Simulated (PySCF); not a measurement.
C₃H₇NO₂.
Numbering: `[CH3:1][CH2:2][CH2:3][N+:4](=[O:5])[O-:6]` (hydrogens: H7, H8, H9 on C1; H10, H11 on C2; H12, H13 on C3)
Bond orders are those of one Lewis drawing.

Method: PBE0-D3(BJ)/def2-SVP geometry optimisation, gas phase in PySCF 2.14.0; density fitting, grid level 1; the optimiser is geomeTRIC in internal coordinates, started from a GFN2-xTB structure with every atom displaced at random (about 0.01 Å).

Step 0: E = -8790.5971 eV
```
atom  x, y, z in Å  |  force x, y, z in eV/Å
C1     -1.3948    0.4518    0.2205   -0.422   1.114  -0.049
C2     -0.5049   -0.7289    0.0253    0.726   0.456   0.347
C3      0.8007   -0.3427   -0.6600    0.000  -0.258   0.825
N4      1.6628    0.4404    0.2958   -1.671   0.534  -1.261
O5      2.2696   -0.1892    1.0995    1.052  -0.598   1.095
O6      1.5672    1.6469    0.2252    0.375   0.021   0.100
H7     -2.3014    0.1814    0.7572   -0.416  -0.138   0.159
H8     -1.6968    0.8926   -0.7501    0.023  -0.074   0.182
H9     -0.9212    1.2682    0.8023    0.009  -0.266  -0.154
H10    -0.9997   -1.4738   -0.5831   -0.229  -0.535  -0.396
H11    -0.2841   -1.1896    1.0004    0.153  -0.182  -0.068
H12     0.6415    0.2776   -1.5243   -0.122   0.475  -0.588
H13     1.3582   -1.2267   -0.9191    0.522  -0.552  -0.190
```

Step 1: E = -8790.6933 eV
```
atom  x, y, z in Å  |  force x, y, z in eV/Å
C1     -1.4284    0.4693    0.2603    0.082  -0.058  -0.043
C2     -0.5094   -0.7183    0.0163   -0.080  -0.092   0.002
C3      0.8085   -0.3642   -0.6507   -0.014   0.056  -0.283
N4      1.6446    0.4714    0.2578    0.362  -0.277   0.427
O5      2.2099   -0.1116    1.1623   -0.253   0.153  -0.259
O6      1.6880    1.6607    0.0577   -0.084   0.132  -0.097
H7     -2.3790    0.1409    0.7044   -0.008  -0.004  -0.011
H8     -1.6540    1.0051   -0.6768    0.002  -0.033   0.057
H9     -0.9703    1.1872    0.9541    0.010   0.091   0.021
H10    -1.0058   -1.4674   -0.6260    0.036   0.076   0.021
H11    -0.2793   -1.2330    0.9634   -0.010  -0.016   0.004
H12     0.6676    0.2313   -1.5676    0.006  -0.100   0.127
H13     1.4049   -1.2633   -0.8655   -0.048   0.073   0.034
```

Step 2: E = -8790.6980 eV
```
atom  x, y, z in Å  |  force x, y, z in eV/Å
C1     -1.4113    0.4701    0.2662    0.023  -0.018   0.029
C2     -0.5060   -0.7239    0.0120   -0.013  -0.020   0.049
C3      0.8095   -0.3687   -0.6594    0.053  -0.008  -0.113
N4      1.6355    0.4731    0.2558   -0.091  -0.135   0.267
O5      2.1673   -0.0991    1.1825   -0.022   0.123  -0.158
O6      1.6602    1.6634    0.0496    0.083   0.054  -0.044
H7     -2.3628    0.1475    0.7129   -0.006   0.005   0.003
H8     -1.6393    1.0069   -0.6675   -0.014   0.003  -0.006
H9     -0.9473    1.1907    0.9570   -0.004   0.000  -0.015
H10    -1.0082   -1.4640   -0.6324   -0.009   0.032  -0.018
H11    -0.2758   -1.2445    0.9560    0.002  -0.014  -0.014
H12     0.6687    0.2220   -1.5740   -0.013  -0.020   0.010
H13     1.4065   -1.2655   -0.8691    0.012  -0.003   0.010
```

Question: Estimate the geometry and energy of step 3. (The exact step hangs on the optimiser's Hessian estimate; all steps are aligned on step 2, rigid shifts and turns removed.)

Answer: E = -8790.6998 eV, largest force 0.182 eV/Å
```
atom  x, y, z in Å  |  force x, y, z in eV/Å
C1     -1.4033    0.4684    0.2728   -0.019   0.017   0.052
C2     -0.5080   -0.7294    0.0064    0.043   0.007   0.038
C3      0.8098   -0.3724   -0.6619   -0.023  -0.062   0.163
N4      1.6222    0.4770    0.2626    0.052   0.096  -0.146
O5      2.1511   -0.0741    1.1989   -0.056  -0.057   0.014
O6      1.6629    1.6624    0.0248    0.016   0.032   0.026
H7     -2.3569    0.1494    0.7181    0.003   0.006   0.012
H8     -1.6314    1.0119   -0.6558   -0.016   0.019  -0.037
H9     -0.9353    1.1861    0.9658   -0.008  -0.045  -0.025
H10    -1.0146   -1.4564   -0.6468   -0.039  -0.008  -0.033
H11    -0.2813   -1.2614    0.9449    0.005  -0.014  -0.016
H12     0.6727    0.2141   -1.5760   -0.014   0.045  -0.054
H13     1.4093   -1.2676   -0.8641    0.055  -0.035   0.007
```

The energy changes by -0.0019 eV. The first-order estimate −F·Δx gives -0.0060 eV and the mean of the old and new forces, exact on a quadratic surface, -0.0019 eV. The step makes an angle of 76° with the force vector and moves no atom by more than 0.034 Å.

The cost below is that of the whole optimisation. Hardware: Arm Neoverse V1, one thread, no GPU, shared host with 32 logical CPUs at a one-minute load of 24. Cost: 81 s wall, 0.52 GiB resident at most.
